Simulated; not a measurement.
**Energy of zinc-blende MgS (metastable phase) less that of rock-salt MgS, by level of theory**

No measured value is used here.

| level (code) | value (meV/atom) |
|---|---|
| LDA | 87 |
| PBE | 14 |
| PBE-D4 | 80 |
| rVV10 | 3 |
| r²SCAN | 31 |
| r²SCAN-D4 | 52 |
| r²SCAN+rVV10 | 58 |
| HSE06 | 23 |
| PBE0 | 25 |

Values are at the level's own relaxed cell; PBE0 at the r²SCAN cell. The program's density-functional and Hartree–Fock values are scalar-relativistic unless marked +SOC, with PAW data made under PBE.

The program is a quantum-chemistry and plane-wave code.
